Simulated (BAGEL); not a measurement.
**triplet C3H6S2: levels of theory compared**

Wanted: a comparison of 3 runs (ROHF/6-31G*, ROHF/def2-SVP, UHF/def2-SVP) of triplet C3H6S2. 

The calculation is run with BAGEL 1.2.2.

## Step 1: The system as given

The species is C3H6S2 (11 atoms), meant as a triplet with charge 0. SMILES of the parent species: `C1CSSC1`. The shape is that of a PBE0-D4/def2-TZVP optimisation. This is one conformer, not always the lowest. That shape belongs to the parent species and isn't relaxed for this state.

Bond lengths: C1–C2 1.538 Å, C2–S3 1.809 Å, S3–S4 2.051 Å, C1–C5 1.537 Å, S4–C5 1.809 Å, C1–H6 1.092 Å, C1–H7 1.092 Å, C2–H8 1.091 Å, C2–H9 1.092 Å, C5–H10 1.092 Å, C5–H11 1.091 Å. Some angles: C1–C2–S3 108.9°, C2–C1–C5 111.8°, C2–S3–S4 91.1°, S3–S4–C5 91.1°, C1–C5–S4 108.9°, C1–C2–H8 110.9°, C1–C2–H9 112.3°, S3–C2–H8 108.4°, S3–C2–H9 107.5°, C2–C1–H6 110.1°.

## Step 2: The energy at ROHF/6-31G(d) (density fitting with cc-pvqz-jkfit, spherical functions) (run 1)

File input.json:

```json
{ "bagel": [

{
  "title": "molecule",
  "basis": "6-31gs.json",
  "df_basis": "cc-pvqz-jkfit",
  "angstrom": "true",
  "geometry": [
    { "atom": "C", "xyz": [      -0.396550,       0.604500,       0.214440 ] },
    { "atom": "C", "xyz": [      -0.012890,      -0.551730,       1.152530 ] },
    { "atom": "S", "xyz": [       1.365860,      -1.467590,       0.422440 ] },
    { "atom": "S", "xyz": [       0.497060,      -1.377810,      -1.432750 ] },
    { "atom": "C", "xyz": [       0.126470,       0.379240,      -1.213670 ] },
    { "atom": "H", "xyz": [       0.010150,       1.545120,       0.591820 ] },
    { "atom": "H", "xyz": [      -1.484250,       0.701350,       0.205070 ] },
    { "atom": "H", "xyz": [      -0.849150,      -1.238940,       1.286410 ] },
    { "atom": "H", "xyz": [       0.310830,      -0.198400,       2.133780 ] },
    { "atom": "H", "xyz": [      -0.608550,       0.656870,      -1.972070 ] },
    { "atom": "H", "xyz": [       1.041010,       0.947370,      -1.387980 ] }
  ]
},

{ "title": "rohf", "nopen": 2 },

{ "title": "print", "file": "orbitals.molden", "orbitals": "true" }

]}
```

The basis set 6-31G* is read from a file made from the Basis Set Exchange's data (not shown).

Run with:

```bash
$ BAGEL_NUM_THREADS=1 BAGEL input.json > input.out
```

What it wrote:

```text
* using 1 threads per process

  ===============================================================
  ===============================================================

  *** Geometry ***

  { "atom" : "C", "xyz" : [     -0.749371,      1.142339,      0.405233 ] },
  { "atom" : "C", "xyz" : [     -0.024359,     -1.042619,      2.177966 ] },
  { "atom" : "S", "xyz" : [      2.581101,     -2.773343,      0.798296 ] },
  { "atom" : "S", "xyz" : [      0.939307,     -2.603684,     -2.707505 ] },
  { "atom" : "C", "xyz" : [      0.238994,      0.716660,     -2.293504 ] },
  { "atom" : "H", "xyz" : [      0.019181,      2.919854,      1.118378 ] },
  { "atom" : "H", "xyz" : [     -2.804826,      1.325359,      0.387526 ] },
  { "atom" : "H", "xyz" : [     -1.604661,     -2.341257,      2.430963 ] },
  { "atom" : "H", "xyz" : [      0.587384,     -0.374922,      4.032260 ] },
  { "atom" : "H", "xyz" : [     -1.149993,      1.241304,     -3.726672 ] },
  { "atom" : "H", "xyz" : [      1.967224,      1.790270,     -2.622902 ] },

  Number of auxiliary basis functions:      920

  Since a DF basis is specified, we compute 2- and 3-index integrals:
    o Being stored without compression. Storage requirement is 0.060 GB

  Number of basis functions:       90
  Number of electrons      :       56

    * METHOD: MOLECULE                             1.13

  *** Open-shell HF ***

  === Nuclear Repulsion ===
   298.7616835526

      * DIIS with orbital gradients will be used.

  === ROHF iteration (6-31gs.json) ===
      0       -911.87257127          0.02062040           0.46
      1       -911.95310124          0.00704925           0.48
      2       -911.96327209          0.00339600           0.45
      3       -911.96580830          0.00093675           0.47
      4       -911.96647578          0.00029897           0.47
      5       -911.96663402          0.00019198           0.46
      6       -911.96677233          0.00010681           0.47
      7       -911.96682497          0.00006030           0.46
      8       -911.96684713          0.00003396           0.46
      9       -911.96685881          0.00002048           0.47
     10       -911.96686429          0.00001021           0.45
     11       -911.96686670          0.00000416           0.46
     12       -911.96686799          0.00000197           0.48
     13       -911.96686831          0.00000108           0.46
     14       -911.96686858          0.00000060           0.47
     15       -911.96686862          0.00000042           0.46
     16       -911.96686862          0.00000029           0.46
     17       -911.96686866          0.00000026           0.47
     18       -911.96686869          0.00000025           0.46
     19       -911.96686869          0.00000025           0.45
     20       -911.96686870          0.00000026           0.48
     21       -911.96686870          0.00000025           0.46
     22       -911.96686870          0.00000026           0.45
     23       -911.96686869          0.00000026           0.48
     24       -911.96686869          0.00000025           0.49
     25       -911.96686869          0.00000025           0.48
     26       -911.96686868          0.00000023           0.46
     27       -911.96686869          0.00000021           0.46
     28       -911.96686869          0.00000019           0.48
     29       -911.96686870          0.00000018           0.45
     30       -911.96686869          0.00000015           0.46
     31       -911.96686870          0.00000013           0.48
     32       -911.96686871          0.00000011           0.45
     33       -911.96686869          0.00000007           0.46
     34       -911.96686869          0.00000006           0.48
     35       -911.96686869          0.00000002           0.45
     36       -911.96686870          0.00000001           0.46
     37       -911.96686870          0.00000001           0.45
     38       -911.96686869          0.00000001           0.45
    * SCF iteration converged.

    * S^2 (ROHF) is 2.0000

    * Permanent dipole moment:
           (    0.675906,    -1.032359,    -0.365910) a.u.

    * METHOD: ROHF                                18.51

    * METHOD: PRINT                                0.02

  ===============================================================
```

Wall time 20 s (1 thread of Arm Neoverse V1, shared host); peak memory 0.23 GiB.

## Step 3: The energy at ROHF/def2-SVP (density fitting with cc-pvqz-jkfit) (run 2)

File calc.json:

```json
{ "bagel" : [

{
  "title" : "molecule",
  "basis" : "svp",
  "df_basis" : "cc-pvqz-jkfit",
  "angstrom" : true,
  "geometry" : [
    { "atom" : "C", "xyz" : [   -0.396550,    0.604500,    0.214440 ] },
    { "atom" : "C", "xyz" : [   -0.012890,   -0.551730,    1.152530 ] },
    { "atom" : "S", "xyz" : [    1.365860,   -1.467590,    0.422440 ] },
    { "atom" : "S", "xyz" : [    0.497060,   -1.377810,   -1.432750 ] },
    { "atom" : "C", "xyz" : [    0.126470,    0.379240,   -1.213670 ] },
    { "atom" : "H", "xyz" : [    0.010150,    1.545120,    0.591820 ] },
    { "atom" : "H", "xyz" : [   -1.484250,    0.701350,    0.205070 ] },
    { "atom" : "H", "xyz" : [   -0.849150,   -1.238940,    1.286410 ] },
    { "atom" : "H", "xyz" : [    0.310830,   -0.198400,    2.133780 ] },
    { "atom" : "H", "xyz" : [   -0.608550,    0.656870,   -1.972070 ] },
    { "atom" : "H", "xyz" : [    1.041010,    0.947370,   -1.387980 ] }
  ]
},
{
  "title" : "rohf",
  "nopen" : 2
},
{
  "title" : "print",
  "file" : "orbitals.molden",
  "orbitals" : true
}

]}
```

Run with:

```bash
$ BAGEL_NUM_THREADS=1 BAGEL calc.json > calc.out
```

What it wrote:

```text
* using 1 threads per process

  ===============================================================
  ===============================================================

  *** Geometry ***

  { "atom" : "C", "xyz" : [     -0.749371,      1.142339,      0.405233 ] },
  { "atom" : "C", "xyz" : [     -0.024359,     -1.042619,      2.177966 ] },
  { "atom" : "S", "xyz" : [      2.581101,     -2.773343,      0.798296 ] },
  { "atom" : "S", "xyz" : [      0.939307,     -2.603684,     -2.707505 ] },
  { "atom" : "C", "xyz" : [      0.238994,      0.716660,     -2.293504 ] },
  { "atom" : "H", "xyz" : [      0.019181,      2.919854,      1.118378 ] },
  { "atom" : "H", "xyz" : [     -2.804826,      1.325359,      0.387526 ] },
  { "atom" : "H", "xyz" : [     -1.604661,     -2.341257,      2.430963 ] },
  { "atom" : "H", "xyz" : [      0.587384,     -0.374922,      4.032260 ] },
  { "atom" : "H", "xyz" : [     -1.149993,      1.241304,     -3.726672 ] },
  { "atom" : "H", "xyz" : [      1.967224,      1.790270,     -2.622902 ] },

  Number of auxiliary basis functions:      920

  Since a DF basis is specified, we compute 2- and 3-index integrals:
    o Being stored without compression. Storage requirement is 0.086 GB

  Number of basis functions:      108
  Number of electrons      :       56

    * METHOD: MOLECULE                             1.13

  *** Open-shell HF ***

  === Nuclear Repulsion ===
   298.7616835526

      * DIIS with orbital gradients will be used.

  === ROHF iteration (svp) ===
      0       -911.52552263          0.02097326           0.55
      1       -911.63217745          0.01060514           0.58
      2       -911.65238467          0.00582387           0.55
      3       -911.66010548          0.00100070           0.58
      4       -911.66134411          0.00036388           0.55
      5       -911.66161570          0.00021058           0.57
      6       -911.66184389          0.00010018           0.57
      7       -911.66189772          0.00005559           0.58
      8       -911.66191679          0.00003549           0.56
      9       -911.66192605          0.00002168           0.56
     10       -911.66193103          0.00001158           0.57
     11       -911.66193443          0.00000506           0.55
     12       -911.66193588          0.00000220           0.58
     13       -911.66193653          0.00000110           0.55
     14       -911.66193685          0.00000059           0.59
     15       -911.66193691          0.00000039           0.57
[... 20 lines of this table left out ...]
     36       -911.66193696          0.00000008           0.57
     37       -911.66193696          0.00000008           0.58
     38       -911.66193696          0.00000004           0.57
     39       -911.66193697          0.00000007           0.57
     40       -911.66193696          0.00000004           0.59
     41       -911.66193697          0.00000001           0.57
     42       -911.66193696          0.00000002           0.59
     43       -911.66193696          0.00000000           0.56
    * SCF iteration converged.

    * S^2 (ROHF) is 2.0000

    * Permanent dipole moment:
           (    0.622911,    -0.950703,    -0.335508) a.u.

    * METHOD: ROHF                                25.69

    * METHOD: PRINT                                0.03

  ===============================================================
```

It took 27 s on 1 thread of Arm Neoverse V1, shared host; peak memory 0.28 GiB.

## Step 4: A single-point energy at UHF/def2-SVP (density fitting with cc-pvqz-jkfit) (run 3)

File input.json:

```json
{ "bagel" : [

{
  "title" : "molecule",
  "basis" : "svp",
  "df_basis" : "cc-pvqz-jkfit",
  "angstrom" : true,
  "geometry" : [
    { "atom" : "C", "xyz" : [      -0.396550,       0.604500,       0.214440 ] },
    { "atom" : "C", "xyz" : [      -0.012890,      -0.551730,       1.152530 ] },
    { "atom" : "S", "xyz" : [       1.365860,      -1.467590,       0.422440 ] },
    { "atom" : "S", "xyz" : [       0.497060,      -1.377810,      -1.432750 ] },
    { "atom" : "C", "xyz" : [       0.126470,       0.379240,      -1.213670 ] },
    { "atom" : "H", "xyz" : [       0.010150,       1.545120,       0.591820 ] },
    { "atom" : "H", "xyz" : [      -1.484250,       0.701350,       0.205070 ] },
    { "atom" : "H", "xyz" : [      -0.849150,      -1.238940,       1.286410 ] },
    { "atom" : "H", "xyz" : [       0.310830,      -0.198400,       2.133780 ] },
    { "atom" : "H", "xyz" : [      -0.608550,       0.656870,      -1.972070 ] },
    { "atom" : "H", "xyz" : [       1.041010,       0.947370,      -1.387980 ] }
  ]
},

{
  "title" : "uhf",
  "nopen" : 2
},

{
  "title" : "print",
  "file" : "orbitals.molden",
  "orbitals" : true
}

]}
```

Run with:

```bash
$ BAGEL_NUM_THREADS=1 BAGEL input.json > input.out
```

What it wrote:

```text
* using 1 threads per process

  ===============================================================
  ===============================================================

  *** Geometry ***

  { "atom" : "C", "xyz" : [     -0.749371,      1.142339,      0.405233 ] },
  { "atom" : "C", "xyz" : [     -0.024359,     -1.042619,      2.177966 ] },
  { "atom" : "S", "xyz" : [      2.581101,     -2.773343,      0.798296 ] },
  { "atom" : "S", "xyz" : [      0.939307,     -2.603684,     -2.707505 ] },
  { "atom" : "C", "xyz" : [      0.238994,      0.716660,     -2.293504 ] },
  { "atom" : "H", "xyz" : [      0.019181,      2.919854,      1.118378 ] },
  { "atom" : "H", "xyz" : [     -2.804826,      1.325359,      0.387526 ] },
  { "atom" : "H", "xyz" : [     -1.604661,     -2.341257,      2.430963 ] },
  { "atom" : "H", "xyz" : [      0.587384,     -0.374922,      4.032260 ] },
  { "atom" : "H", "xyz" : [     -1.149993,      1.241304,     -3.726672 ] },
  { "atom" : "H", "xyz" : [      1.967224,      1.790270,     -2.622902 ] },

  Number of auxiliary basis functions:      920

  Since a DF basis is specified, we compute 2- and 3-index integrals:
    o Being stored without compression. Storage requirement is 0.086 GB

  Number of basis functions:      108
  Number of electrons      :       56

    * METHOD: MOLECULE                             1.12

  *** Open-shell HF ***

  === Nuclear Repulsion ===
   298.7616835526

      * DIIS with orbital gradients will be used.

  === UHF iteration (svp) ===
      0       -911.52552263          0.02097326           0.57
      1       -911.64035562          0.01057695           0.58
      2       -911.66228592          0.00577555           0.55
      3       -911.67019398          0.00099923           0.58
      4       -911.67165383          0.00035067           0.56
      5       -911.67191286          0.00019921           0.58
      6       -911.67214219          0.00009518           0.56
      7       -911.67218577          0.00005496           0.59
      8       -911.67220342          0.00003305           0.57
      9       -911.67220975          0.00002098           0.57
     10       -911.67221271          0.00001109           0.57
     11       -911.67221348          0.00000410           0.57
     12       -911.67221355          0.00000175           0.57
     13       -911.67221358          0.00000094           0.57
     14       -911.67221358          0.00000043           0.58
     15       -911.67221359          0.00000024           0.56
     16       -911.67221359          0.00000017           0.59
     17       -911.67221359          0.00000013           0.56
     18       -911.67221359          0.00000010           0.58
     19       -911.67221359          0.00000009           0.56
     20       -911.67221359          0.00000008           0.56
     21       -911.67221359          0.00000008           0.57
     22       -911.67221359          0.00000008           0.55
     23       -911.67221359          0.00000007           0.60
     24       -911.67221359          0.00000007           0.60
     25       -911.67221359          0.00000006           0.57
     26       -911.67221359          0.00000005           0.56
     27       -911.67221359          0.00000003           0.57
     28       -911.67221359          0.00000002           0.57
     29       -911.67221359          0.00000001           0.57
     30       -911.67221359          0.00000001           0.56
    * SCF iteration converged.

    * S^2 (UHF) is 2.0351

    * Permanent dipole moment:
           (    0.620793,    -0.949124,    -0.338469) a.u.

    * METHOD: UHF                                 18.19

    * METHOD: PRINT                                0.03

  ===============================================================
```

Wall time 20 s (1 thread of Arm Neoverse V1, shared host); peak memory 0.28 GiB.

## Step 5: Overview of the runs

| run | level | energy (Eh) | dipole moment (D) | ⟨S²⟩ | wall time |
| --- | --- | --- | --- | --- | --- |
| 1 | ROHF/6-31G* (density fitting with cc-pvqz-jkfit, spherical functions) | -911.966869 | 3.27 | 2.000 | 20 s |
| 2 | ROHF/def2-SVP (density fitting with cc-pvqz-jkfit) | -911.661937 | 3.01 | 2.000 | 27 s |
| 3 | UHF/def2-SVP (density fitting with cc-pvqz-jkfit) | -911.672214 | 3.01 | 2.035 | 20 s |

## Step 6: Summary of results

| quantity | value |
| --- | --- |
| run 3: total energy | -911.67221 Eh |
| run 3: dipole moment | 3.01 D |
| run 3: ⟨S²⟩ | 2.035 |

What this shows: The dipole moment (its size) runs from 3.01 D (UHF/def2-SVP) to 3.27 D (ROHF/6-31G*). The two ends differ in method and basis. All runs together took 66 s, the longest 27 s.
